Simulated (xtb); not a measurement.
**C3H5P (SMILES CCC#P) at GFN0-xTB**

Aim: the vertical singlet–triplet gap of C3H5P at GFN0-xTB, from 2 runs. 

Program for the calculation: xtb 6.7.1.

11 further runs of the same task are left out: 11 set aside as unsound or not needed.

## 1. Starting point

C3H5P: 9 atoms, total charge 0, spin state singlet. SMILES: `CCC#P`. The shape is that of a GFN2-xTB optimisation.

Bond lengths: C1–C2 1.531 Å, C2–C3 1.443 Å, C3–P4 1.552 Å, C1–H5 1.088 Å, C1–H6 1.088 Å, C1–H7 1.088 Å, C2–H8 1.096 Å, C2–H9 1.096 Å. Some angles: C1–C2–C3 111.4°, C2–C3–P4 178.4°, C1–C2–H8 109.7°, C1–C2–H9 109.7°, C3–C2–H8 109.2°, C3–C2–H9 109.1°, C2–C1–H5 110.4°, C2–C1–H6 110.3°, C2–C1–H7 110.2°, H8–C2–H9 107.7°.

## 2. Energy and forces at GFN0-xTB

coord

```
$coord
     -0.306249015757      1.825626614478     -0.662802540951  c
     -0.353284298999     -0.498755416072      1.060041869609  c
      0.946223665123     -2.608445661605     -0.080559024693  c
      2.362837957187     -4.828023481284     -1.371355351380  p
     -1.211786877416      1.403178339318     -2.459875393687  h
      1.632024173011      2.401463959174     -1.032451868189  h
     -1.301492176552      3.387768715400      0.227655306234  h
     -2.314820016360     -1.038272224653      1.449797882813  h
      0.546546589764     -0.044559742019      2.869549120244  h
$end
```

Started as:

```sh
$ xtb coord --grad --json --gfn 0 --chrg 0 > coord.out
```

Standard output:

```text
* xtb version 6.7.1
[...]
          :  # basis functions                  32          :
[...]
          :  # electrons                        22          :
[...]
 Zeroth order Hamiltonian       ...        0 min,  0.000 sec ( 11.278%)
[...]
         ::                     SUMMARY                     ::
         :::::::::::::::::::::::::::::::::::::::::::::::::::::
         :: total energy             -11.469441966416 Eh    ::
         :: gradient norm              0.022631035250 Eh/a0 ::
         :: HOMO-LUMO gap              3.558598243314 eV    ::
         ::.................................................::
         :: H0 energy                -11.654865858992 Eh    ::
         :: repulsion energy           0.200545677585 Eh    ::
         :: electrostat energy        -0.013051261708 Eh    ::
         :: -> Gsolv                   0.000000000000 Eh    ::
         ::    -> Gsasa                0.000000000000 Eh    ::
         ::    -> Gshift               0.000000000000 Eh    ::
         :: dispersion energy         -0.002070523301 Eh    ::
         :: short-range corr.          0.000000000000 Eh    ::
         :: add. restraining           0.000000000000 Eh    ::
         :: total charge              -0.000000000000 e     ::
         :::::::::::::::::::::::::::::::::::::::::::::::::::::
[...]
        11        2.0000           -0.4212937             -11.4640 (HOMO)
        12                         -0.2905176              -7.9054 (LUMO)
[...]
     #   Z          covCN         q      C6AA      α(0)
     1   6 c        3.756    -0.391    32.451     8.220
     2   6 c        3.812    -0.015    23.320     6.958
     3   6 c        1.916    -0.113    34.816     9.518
     4  15 p        0.940    -0.058   192.705    25.725
     5   1 h        0.925     0.147     1.414     1.860
     6   1 h        0.925     0.147     1.415     1.860
     7   1 h        0.925     0.127     1.556     1.951
     8   1 h        0.924     0.078     2.005     2.214
     9   1 h        0.924     0.078     2.005     2.214
[...]
     #   Z sym  total        # sym  WBO       # sym  WBO       # sym  WBO
 ---------------------------------------------------------------------------
     1   6 c    3.980 --     2 c    0.993     7 h    0.984     6 h    0.982
                             5 h    0.982
     2   6 c    3.985 --     3 c    1.038     1 c    0.993     8 h    0.953
                             9 h    0.953
     3   6 c    3.918 --     4 p    2.865     2 c    1.038
     4  15 p    3.032 --     3 c    2.865
     5   1 h    0.982 --     1 c    0.982
     6   1 h    0.982 --     1 c    0.982
     7   1 h    0.982 --     1 c    0.984
     8   1 h    0.988 --     2 c    0.953
     9   1 h    0.988 --     2 c    0.953
 ---------------------------------------------------------------------------
[...]
          | TOTAL ENERGY              -11.469441966416 Eh   |
          | GRADIENT NORM               0.022631035250 Eh/α |
          | HOMO-LUMO GAP               3.558598243314 eV   |
           -------------------------------------------------
[...]
```

Standard error:

```text
normal termination of xtb
```

It took 0.034 s on 1 thread of Intel Xeon Platinum 8488C (Sapphire Rapids), shared host.

## 3. The triplet

in.coord

```
$coord angs
    -0.1620600     0.9660800    -0.3507400  C
    -0.1869500    -0.2639300     0.5609500  C
     0.5007200    -1.3803300    -0.0426300  C
     1.2503600    -2.5548800    -0.7256900  P
    -0.6412500     0.7425300    -1.3017100  H
     0.8636300     1.2708000    -0.5463500  H
    -0.6887200     1.7927300     0.1204700  H
    -1.2249500    -0.5494300     0.7672000  H
     0.2892200    -0.0235800     1.5185000  H
$end
```

Started as:

```sh
$ xtb in.coord --json --gfn0 -u 2 --grad | tee run.log
```

Standard output:

```text
* xtb version 6.7.1
[...]
[WARNING] Please study the warnings concerning your input carefully
-1- prog_main_parseArguments: The use of '--gfn0' is discouraged, please use '--gfn 0' next time
########################################################################
[...]
          :  # basis functions                  32          :
[...]
          :  # electrons                        22          :
[...]
 Zeroth order Hamiltonian       ...        0 min,  0.000 sec ( 10.704%)
[...]
         ::                     SUMMARY                     ::
         :::::::::::::::::::::::::::::::::::::::::::::::::::::
         :: total energy             -11.340215242535 Eh    ::
         :: gradient norm              0.174284278065 Eh/a0 ::
         :: HOMO-LUMO gap              0.048071223971 eV    ::
         ::.................................................::
         :: H0 energy                -11.525639135116 Eh    ::
         :: repulsion energy           0.200545677590 Eh    ::
         :: electrostat energy        -0.013051261708 Eh    ::
         :: -> Gsolv                   0.000000000000 Eh    ::
         ::    -> Gsasa                0.000000000000 Eh    ::
         ::    -> Gshift               0.000000000000 Eh    ::
         :: dispersion energy         -0.002070523301 Eh    ::
         :: short-range corr.          0.000000000000 Eh    ::
         :: add. restraining           0.000000000000 Eh    ::
         :: total charge              -0.000000000000 e     ::
         :::::::::::::::::::::::::::::::::::::::::::::::::::::
[...]
        12        0.7170           -0.2905176              -7.9054 (HOMO)
        13        0.2830           -0.2887511              -7.8573 (LUMO)
[...]
     #   Z          covCN         q      C6AA      α(0)
     1   6 C        3.756    -0.391    32.451     8.220
     2   6 C        3.812    -0.015    23.320     6.958
     3   6 C        1.916    -0.113    34.816     9.518
     4  15 P        0.940    -0.058   192.705    25.725
     5   1 H        0.925     0.147     1.414     1.860
     6   1 H        0.925     0.147     1.415     1.860
     7   1 H        0.925     0.127     1.556     1.951
     8   1 H        0.924     0.078     2.005     2.214
     9   1 H        0.924     0.078     2.005     2.214
[...]
     #   Z sym  total        # sym  WBO       # sym  WBO       # sym  WBO
 ---------------------------------------------------------------------------
     1   6 C    3.943 --     7 H    0.982     6 H    0.981     5 H    0.981
                             2 C    0.972
     2   6 C    3.965 --     3 C    1.085     1 C    0.972     9 H    0.932
                             8 H    0.932
     3   6 C    2.930 --     4 P    1.773     2 C    1.085
     4  15 P    1.860 --     3 C    1.773
     5   1 H    0.984 --     1 C    0.981
     6   1 H    0.984 --     1 C    0.981
     7   1 H    0.980 --     1 C    0.982
     8   1 H    0.964 --     2 C    0.932
     9   1 H    0.964 --     2 C    0.932
 ---------------------------------------------------------------------------
[...]
          | TOTAL ENERGY              -11.340215242535 Eh   |
          | GRADIENT NORM               0.174284278065 Eh/α |
          | HOMO-LUMO GAP               0.048071223971 eV   |
           -------------------------------------------------
[...]
```

Standard error:

```text
normal termination of xtb
```

Wall time 0.038 s (1 thread of Intel Xeon Platinum 8488C (Sapphire Rapids), shared host).

## 4. What came out

At GFN0-xTB:

```
                                        quantity         value
                           singlet: total energy  -11.46944 Eh
                          singlet: dipole moment        0.81 D
                            singlet: HOMO energy     -11.46 eV
                            singlet: LUMO energy      -7.91 eV
                          singlet: HOMO–LUMO gap       3.56 eV
                      singlet: dispersion energy  -5.44 kJ/mol
               singlet: largest force on an atom    0.797 eV/Å
         singlet: mean polarisability (D4 model)    60.5 bohr³
                           triplet: total energy  -11.34022 Eh
                          triplet: dipole moment        1.97 D
            triplet: HOMO energy (partly filled)      -7.91 eV
                            triplet: LUMO energy      -7.86 eV
                      triplet: dispersion energy  -5.44 kJ/mol
               triplet: largest force on an atom    6.549 eV/Å
         triplet: mean polarisability (D4 model)    60.5 bohr³
vertical energy of the triplet above the singlet      3.516 eV
```

What this shows: The method runs without spin polarisation, so open shells lack the exchange term that lowers high spin: such gaps come out too high and can have the wrong sign. The largest force (singlet) is 0.80 eV/Å: the shape isn't a stationary point for this species at this level. At this shape the triplet lies 3.52 eV (81 kcal/mol) above the singlet.
